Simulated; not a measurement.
Job for the program: R-SVWN5/def2-TZVPPD on C2H3N (SMILES CC#N) with ghost functions. Files ending in .json are basis or fitting sets from the Basis Set Exchange.

Input:
```yaml
crystal:
  periodic: [false, false, false]
  atoms:
    - {symbol: C, position_ang: [0.43213571, 0.67175632, 4.56396802]}
    - {symbol: C, position_ang: [0.20759800, -0.63250600, 3.96348272]}
    - {symbol: N, position_ang: [0.03017287, -1.65779583, 3.47476505]}
    - {symbol: H, position_ang: [-0.35832116, 0.89814747, 5.27998276]}
    - {symbol: H, position_ang: [1.39129906, 0.68777826, 5.08213667]}
    - {symbol: H, position_ang: [0.43564747, 1.43469093, 3.78503488]}
basis:
  gaussian:
    orbitals: def2-TZVPPD.json
    ghost_atoms:
      - {symbol: C, position_ang: [0.00458774, 0.66494609, 0.94823854]}
      - {symbol: O, position_ang: [-0.17767880, 0.06785849, 0.01361153]}
hamiltonian:
  xc: {name: SVWN5}
scf: {lower_state_search: off}
```

It printed:

```
WARN dft: RAYON_NUM_THREADS=1 ignored (pool sized by the plan → 1); use --threads N
Functional definition: SVWN5
these checks for a lower state are left out or cut short: stability, starts, cluster_reference, orbital_swaps, neighbouring_geometries, increment
integrals: 0.12 GiB planned
1042 factors; their error is unknown
mean field: 1.02 GiB planned
mean field evaluation 1: about -3572.9946 eV, gradient 6.4e1 eV
mean field evaluation 2: about -3561.4903 eV, gradient 9.1e1 eV
mean field evaluation 4: about -3581.7256 eV, gradient 5.0e0 eV
mean field evaluation 8: about -3581.7893 eV, gradient 1.1e-1 eV
mean field evaluation 16: about -3581.7711 eV, gradient 6.5e-5 eV
mean field -3581.77110024 eV, -131.6276601222 hartree, gradient 1.6e-6 eV, S^2 0.000000; 0 other end points of the search recorded, 0 dependent functions left out
reference -3581.77113957 eV, -131.6276615677 hartree; 11, 11 occupied and 228, 228 virtual orbitals, 1042 factors
Total energy: -3581.77113957 eV, -131.6276615677 hartree
Checks for a lower state left out: stability, starts, cluster_reference, orbital_swaps, neighbouring_geometries, increment
```

Self-consistency was reached.

Cost: about 1.8 core-seconds (a rough figure).
